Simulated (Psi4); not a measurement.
**wB97X/6-31G(d) (spherical functions) run of C4H9Cl (SMILES CCCCCl)**

What is the vertical ionisation energy of C4H9Cl at wB97X/6-31G* (spherical functions)? 

The calculation is run with Psi4 1.11.

1 further run of the same task is left out (set aside as unsound or not needed).

**1. The structure to begin with**

C4H9Cl has 14 atoms, charge 0, and is taken as a singlet. SMILES: `CCCCCl`. The shape is that of a PBE0-D4/def2-TZVP optimisation. This is one conformer, not always the lowest.

Bond lengths: C1–C2 1.518 Å, C2–C3 1.519 Å, C3–C4 1.510 Å, C4–Cl5 1.790 Å, C1–H6 1.094 Å, C1–H7 1.093 Å, C1–H8 1.092 Å, C2–H9 1.094 Å, C2–H10 1.096 Å, C3–H11 1.095 Å, C3–H12 1.098 Å, C4–H13 1.091 Å, C4–H14 1.089 Å. Some angles: C1–C2–C3 112.5°, C2–C3–C4 114.4°, C3–C4–Cl5 112.2°, C1–C2–H9 109.9°, C1–C2–H10 109.8°, C3–C2–H9 109.1°, C3–C2–H10 109.1°, C2–C1–H6 111.4°, C2–C1–H7 111.1°, C2–C1–H8 111.4°.

**2. A single-point energy at wB97X/6-31G(d) (spherical functions)**

Input file job.in:

```
memory 1.6 GB

molecule mol {
  0 1
  C
  C 1 1.518341
  C 2 1.518929 1 112.5003
  C 3 1.510467 2 114.38025 1 179.34056
  Cl 4 1.79001 3 112.24541 2 65.49201
  H 1 1.093836 2 111.35415 3 -59.6984
  H 1 1.093486 6 107.52629 2 -121.87811
  H 1 1.091992 7 107.62386 6 115.76375
  H 2 1.093771 1 109.88104 8 58.3006
  H 2 1.096401 9 106.27113 3 -117.47746
  H 3 1.09505 4 109.15638 5 -58.31224
  H 3 1.097816 11 106.45642 4 115.12496
  H 4 1.090754 3 111.57618 11 -177.41267
  H 4 1.089104 13 108.86357 3 123.59614
  symmetry c1
}

set {
  reference rks
  puream true
  e_convergence 1e-09
  d_convergence 1e-08
  scf_type pk
  dft_radial_points 99
  dft_spherical_points 590
}

result, w = energy('wb97x/6-31G*', return_wfn=True)
oeprop(w, 'DIPOLE', 'QUADRUPOLE', 'MULLIKEN_CHARGES')
print_variables()
```

Launch:

```sh
$ psi4 -i job.in -o job.out -n 1
```

job.out:

```text
[...]
  Running in c1 symmetry.
[...]
  Nuclear repulsion =  225.422271168254582
[...]
  Multiplicity = 1
[...]
  Nalpha       = 25
  Nbeta        = 25
[...]
    Number of basis functions: 92
[...]
   @RKS iter   1:  -617.84922010307855   -5.16326e-01   5.34520e-03 ADIIS/DIIS
[...]
   @RKS iter  11:  -617.98864363153541   -1.15961e-11   7.23573e-09 DIIS
[...]
  @RKS Final Energy:  -617.98864363153541
   => Energetics <=
    Nuclear Repulsion Energy =            225.4222711682545821
    One-Electron Energy =               -1293.9110324104190113
    Two-Electron Energy =                 489.0905775095585000
    DFT Exchange-Correlation Energy =     -38.5904598989294243
    Empirical Dispersion Energy =           0.0000000000000000
    VV10 Nonlocal Energy =                  0.0000000000000000
    Total Energy =                       -617.9886436315354103
[...]
 Multipole Moments:
 ------------------------------------------------------------------------------------
     Multipole            Electronic (a.u.)      Nuclear  (a.u.)        Total (a.u.)
 ------------------------------------------------------------------------------------
 L = 1.  Multiply by 2.5417464519 to convert [e a0] to [Debye]
 Dipole X            :         -5.7143897            6.3900659            0.6756763
 Dipole Y            :         -0.7357892            0.4718938           -0.2638954
 Dipole Z            :         10.9255866          -11.3749506           -0.4493640
 Magnitude           :                                                    0.8532920
 L = 2.  Multiply by 1.3450342976 to convert [e a0^2] to [Debye ang]
 Quadrupole XX       :       -140.7661869          111.5219084          -29.2442785
 Quadrupole XY       :         -3.8117948            3.2558556           -0.5559392
[...]
  Mulliken Charges: (a.u.)
   Center  Symbol    Alpha    Beta     Spin     Total
       1     C     3.23975  3.23975  0.00000 -0.47949
       2     C     3.14219  3.14219  0.00000 -0.28438
       3     C     3.14349  3.14349  0.00000 -0.28698
       4     C     3.19510  3.19510  0.00000 -0.39021
       5    CL     8.54638  8.54638  0.00000 -0.09275
       6     H     0.42314  0.42314  0.00000  0.15372
       7     H     0.42038  0.42038  0.00000  0.15925
       8     H     0.41746  0.41746  0.00000  0.16508
       9     H     0.41314  0.41314  0.00000  0.17372
      10     H     0.42707  0.42707  0.00000  0.14586
      11     H     0.41551  0.41551  0.00000  0.16897
[...]
```

Wall time 23 s (1 thread of Intel Xeon 6975P-C (Granite Rapids), shared host); peak memory 1 GiB.

**3. The doublet cation**

Input file c4h9cl.xyz:

```xyz
14
C4H9Cl
C     -1.524400     0.759500     0.972100
C     -0.619100     0.408500    -0.195200
C      0.553200    -0.463500     0.220100
C      1.473800    -0.851500    -0.912800
Cl     2.323200     0.561500    -1.610000
H     -1.939800    -0.138700     1.438100
H     -0.976300     1.307300     1.743600
H     -2.360800     1.385100     0.653500
H     -0.238300     1.323100    -0.658700
H     -1.195700    -0.111200    -0.969500
H      1.135500     0.036600     1.001100
H      0.177600    -1.396000     0.661200
H      0.925600    -1.313600    -1.734800
H      2.252500    -1.536300    -0.579900
```

Input file job.py:

```python
import psi4

psi4.set_memory('1600 MB')
psi4.set_num_threads(1)
psi4.core.set_output_file('run.log', False)

with open('c4h9cl.xyz') as f:
    atoms = ''.join(f.readlines()[2:])
m = psi4.geometry('1 2\n' + atoms + 'symmetry c1')

options = {'basis': '6-31G*', 'reference': 'uks', 'puream': True, 'e_convergence': 1e-09, 'd_convergence': 1e-08, 'scf_type': 'pk', 'dft_radial_points': 99, 'dft_spherical_points': 590, 'maxiter': 200}
psi4.set_options(options)

result, w = psi4.energy('wb97x', return_wfn=True)
psi4.oeprop(w, 'DIPOLE', 'QUADRUPOLE', 'MULLIKEN_CHARGES')
print(f'total energy {result:.8f} hartree = {result * 27.211386:.5f} eV')
```

Launch:

```sh
$ python job.py
```

run.log:

```text
[...]
  Running in c1 symmetry.
[...]
  Nuclear repulsion =  225.422265171395651
[...]
  Multiplicity = 2
[...]
  Nalpha       = 25
  Nbeta        = 24
[...]
    Number of basis functions: 92
[...]
   @UKS iter   1:  -617.44244875327161   -1.09554e-01   5.43107e-03 ADIIS/DIIS
[...]
   @UKS iter  37:  -617.59010724643827   -4.33147e-11   4.24379e-09 DIIS
[...]
   @S^2 Observed:                7.537060687E-01
[...]
  @UKS Final Energy:  -617.59010724643827
   => Energetics <=
    Nuclear Repulsion Energy =            225.4222651713956509
    One-Electron Energy =               -1282.0798883496545386
    Two-Electron Energy =                 477.4748569140139693
    DFT Exchange-Correlation Energy =     -38.4073409821933538
    Empirical Dispersion Energy =           0.0000000000000000
    VV10 Nonlocal Energy =                  0.0000000000000000
    Total Energy =                       -617.5901072464382651
[...]
 Multipole Moments:
 ------------------------------------------------------------------------------------
     Multipole            Electronic (a.u.)      Nuclear  (a.u.)        Total (a.u.)
 ------------------------------------------------------------------------------------
 L = 1.  Multiply by 2.5417464519 to convert [e a0] to [Debye]
 Dipole X            :         11.2364818          -10.5497693            0.6867125
 Dipole Y            :          1.6445464           -2.3539118           -0.7093654
 Dipole Z            :         -7.6497981            7.3216553           -0.3281428
 Magnitude           :                                                    1.0404091
 L = 2.  Multiply by 1.3450342976 to convert [e a0^2] to [Debye ang]
 Quadrupole XX       :       -431.9063921          413.3847011          -18.5216910
 Quadrupole XY       :         36.3595300          -37.7540443           -1.3945143
[...]
  Mulliken Charges: (a.u.)
   Center  Symbol    Alpha    Beta     Spin     Total
       1     C     3.25624  3.24598  0.01026 -0.50222
       2     C     3.19036  3.11873  0.07164 -0.30909
       3     C     3.19327  3.13867  0.05459 -0.33194
       4     C     3.25823  3.24502  0.01321 -0.50326
       5    CL     8.61976  7.87546  0.74430  0.50478
       6     H     0.40228  0.39304  0.00925  0.20468
       7     H     0.40197  0.40204 -0.00007  0.19599
       8     H     0.39279  0.38042  0.01237  0.22679
       9     H     0.41310  0.40838  0.00472  0.17852
      10     H     0.39751  0.39866 -0.00115  0.20384
      11     H     0.38419  0.38615 -0.00196  0.22967
[...]
```

On the terminal:

```text
total energy -617.59010725 hartree = -16805.48280 eV
```

Run time: 88 s. Hardware: 1 thread of Intel Xeon 6975P-C (Granite Rapids), shared host; peak memory 1 GiB.

**4. What came out**

Level: wB97X/6-31G* (spherical functions).

```
                                          quantity          value
                      singlet C4H9Cl: total energy  -617.98864 Eh
                     singlet C4H9Cl: dipole moment         2.17 D
                       singlet C4H9Cl: HOMO energy      -10.62 eV
                       singlet C4H9Cl: LUMO energy        3.66 eV
                     singlet C4H9Cl: HOMO–LUMO gap       14.28 eV
                      doublet cation: total energy  -617.59011 Eh
doublet cation: HOMO energy (highest over α and β)      -16.27 eV
 doublet cation: LUMO energy (lowest over α and β)      -11.01 eV
                              doublet cation: ⟨S²⟩          0.754
vertical ionisation energy (to the doublet cation)      10.845 eV
```

In words: Removing an electron at fixed nuclei costs 10.84 eV (250 kcal/mol). −ε(HOMO) before ionisation, 10.62 eV, is 0.22 eV below this ionisation energy.
